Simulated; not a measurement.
Basis-set extrapolation for C₂H₄FNO, SMILES `O/C=N/CF` (PBE0-D4/def2-TZVP geometry, frozen core). Multiplicity 1, RHF reference.

|  | def2-TZVPP | def2-QZVPP |
| --- | --- | --- |
| HF | -306.933383 | -306.947144 |
| MP2 correlation | -1.010666 | -1.089897 |
| CCSD(T) correlation | -1.069806 | not run |

Energies in hartree. Use E(X) = E(∞) + A·exp(−7.88·√X) for Hartree–Fock and E(X) = E(∞) + B·X^(−2.97) for correlation, with X = 3 and 4, and add CCSD(T) minus MP2 of the smaller set to the MP2 limit.

Q: What is the CCSD(T) energy at the basis-set limit?

A: HF limit: -306.947144 + (-0.013761) × 0.13774 = -306.94904. MP2 limit: -1.089897 + (-0.079231) × 0.74074 = -1.14859. Higher-order term: -1.069806 − (-1.010666) = -0.05914. Total: -308.15677 hartree, 4.18 eV below CCSD(T)/def2-TZVPP.

Wall-clock times of runs on this molecule (9 atoms): PBE0-D4/def2-TZVPP single point, 3.2 s; CCSD(T)/def2-TZVPP single point, 2.3 min. They ran on 2 threads of Arm Neoverse V1. The hosts were shared with other jobs. The program was a development build.
